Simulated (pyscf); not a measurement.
CH₄ (SMILES C) + HI (SMILES I) → H₃C–I (SMILES CI) + H₂ (SMILES [H][H]), a four-centre exchange (singlet surface; C–H, H–I broken, C–I, H–H formed). Optimised with ωB97X-D3(BJ)/def2-SVP in PySCF. Energies in kcal/mol from the separated reactants.

AM1 to PM7: differences of heats of formation from MOPAC, which are fitted to 298 K values and so differ in kind from electronic energies by zero-point and thermal terms. 

Task: In single points AM1 puts the saddle at 108.6 kcal/mol and the reaction energy at +5.0 kcal/mol. Should these be trusted to within a few kcal/mol? Compare with ωB97M-D3(BJ)/def2-TZVP.

Result: ωB97M-D3(BJ)/def2-TZVP gives ΔE‡ = 97.0 kcal/mol and ΔE = +18.5 kcal/mol. AM1 lies 11.6 kcal/mol over it in the barrier and 13.5 kcal/mol under it in the reaction energy, so on this step it does not hold to within 3.0 kcal/mol. ωB97M-D3(BJ)/def2-TZVP has limits of its own. From the product side, CH₃• + I• + H₂ lies, by one bond made or cut, 15.8 kcal/mol under this saddle at ωB97M-D3(BJ)/def2-TZVP. The same reactants have a lower exit, to I• + H• + CH₄ (no saddle counted: cutting one bond costs +77.0 kcal/mol at ωB97M-D3(BJ)/def2-TZVP, against +97.0 kcal/mol here). This is the saddle that the search found; another between the same sides may lie lower. A restricted solution here is unstable towards spin polarisation, so biradical character is likely and single-reference numbers are less safe. In the def2 sets elements past Kr carry core potentials, without spin-orbit coupling.
